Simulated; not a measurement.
Born–Oppenheimer molecular dynamics of CH3F + H4Si (10 atoms, charge 0, multiplicity 1). It starts from a relaxed structure.

All numbers below come from an electronic-structure code, RKS CAM-B3LYP-D4/STO-3G.

- ensemble: NVT, Nosé–Hoover chain
- time step: 0.5 fs
- steps asked: 213
- set temperature: 1000 K
- thermostat: time constant 300 fs, chain length 3
- seed: 187002

First frame:

```xyz
10
Properties=species:S:1:pos:R:3
Si -0.113 -0.049 -1.740
H -0.061 -0.532 -3.094
H 1.238 0.076 -1.268
H -0.839 -1.013 -0.961
H -0.781 1.222 -1.751
C 0.122 0.032 1.796
F -0.237 0.893 0.745
H 1.215 -0.167 1.788
H -0.405 -0.942 1.706
H -0.141 0.478 2.778
```

Problem. What does the run give?

Solution. All steps were run.

```
steps done                                               : 213
time covered                                             : 106.5 fs
mean temperature over the second half                    : 520 K
spread of the potential energy over the second half      : 10.6 meV per atom
mean potential energy of the second half above the start : 52.0 meV per atom
```

The conserved energy stayed within 0.89 meV per atom of its start (net change 0.51 meV per atom), so the integration is sound. The mean temperature of the second half is 48 % below the set value. A run of 0.11 ps of so small a system gives no equilibrium averages. Limits of this set-up: minimal basis.

Problem. What happens to the structure?

Solution. The same pairs are bonded in the first frame and the last. Pairs count as bonded within 1.25 times the sum of covalent radii (0.12 Å more for H–H). Another seed would give other details.

Problem. How do temperature and energy run in time?

Solution. 
| time (fs) | T (K) | potential energy less start (eV) | conserved less start (meV/atom) |
| --- | --- | --- | --- |
| 0.0 | 1000 | 0.000 | 0.00 |
| 3.5 | 445 | 0.581 | 0.74 |
| 7.0 | 346 | 0.683 | 0.64 |
| 10.5 | 577 | 0.442 | 0.44 |
| 14.0 | 678 | 0.338 | 0.53 |
| 17.5 | 626 | 0.391 | 0.38 |
| 21.0 | 184 | 0.853 | 0.77 |
| 24.5 | 629 | 0.387 | 0.22 |
| 28.0 | 578 | 0.445 | 0.68 |
| 31.5 | 513 | 0.512 | 0.57 |
| 35.0 | 366 | 0.664 | 0.53 |
| 38.5 | 481 | 0.546 | 0.53 |
| 42.0 | 750 | 0.265 | 0.21 |
| 45.5 | 332 | 0.703 | 0.71 |
| 49.0 | 623 | 0.399 | 0.21 |
| 52.5 | 408 | 0.627 | 0.72 |
| 56.0 | 559 | 0.469 | 0.48 |
| 59.5 | 413 | 0.623 | 0.58 |
| 63.0 | 519 | 0.512 | 0.40 |
| 66.5 | 636 | 0.391 | 0.29 |
| 70.0 | 365 | 0.678 | 0.72 |
| 73.5 | 543 | 0.491 | 0.35 |
| 77.0 | 424 | 0.619 | 0.73 |
| 80.5 | 640 | 0.396 | 0.52 |
| 84.0 | 433 | 0.612 | 0.64 |
| 87.5 | 533 | 0.508 | 0.32 |
| 91.0 | 569 | 0.473 | 0.41 |
| 94.5 | 538 | 0.509 | 0.63 |
| 98.0 | 685 | 0.357 | 0.30 |
| 101.5 | 420 | 0.636 | 0.62 |
| 105.0 | 479 | 0.577 | 0.59 |

Time of the run: 11 min on 1 thread of AMD EPYC (Zen 3), with other jobs on the host, peak memory 0.098 GiB.
